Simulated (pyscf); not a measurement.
`[CH2]=[CH][C](=[CH2])[CH3]` + `[CH2]=[CH][CH]=[CH2]` → `[CH2]=[C]([CH3])[CH]1[CH2][CH]=[CH][CH2][CH2]1`, a cycloaddition (singlet surface; none broken, C–C, C–C formed). PySCF, gas phase, ωB97X-D3(BJ)/def2-SVP geometries. Energies in kJ/mol from the separated reactants. ΔE is for the relaxed product, but ΔE‡ is for a saddle that leads down to a different, high-lying minimum, so it is not the barrier of the ordinary Diels–Alder path to that product.

Small-basis levels: PySCF, no dispersion term, spherical d functions. 

Question: Quick B3LYP/6-31G* single points give ΔE‡ = 181.5 kJ/mol and ΔE = -138.5 kJ/mol. What does ωB97M-D3(BJ)/def2-TZVP give, and how far is the quick result from it?

Answer: ωB97M-D3(BJ)/def2-TZVP gives ΔE‡ = 169.2 kJ/mol and ΔE = -170.6 kJ/mol. B3LYP/6-31G* lies 12.3 kJ/mol over it in the barrier and 32.0 kJ/mol over it in the reaction energy, so it does not hold to within 12.6 kJ/mol for both energies. ωB97M-D3(BJ)/def2-TZVP has limits of its own. On the product side the descent ends in another minimum, of other shape or electronic state, 237.1 kJ/mol over the lowest minimum found and 122.5 kJ/mol under the saddle at ωB97X-D3(BJ)/def2-TZVP. H₂C=CH–C(=CH₂)–CH₃ lies 50.1 kJ/mol over its isomer cyclic C₅H₈ (SMILES C1=CCCC1) (electronic energy, ωB97M-D3(BJ)/def2-TZVP). One saddle was located; it need not be the lowest between these sides.
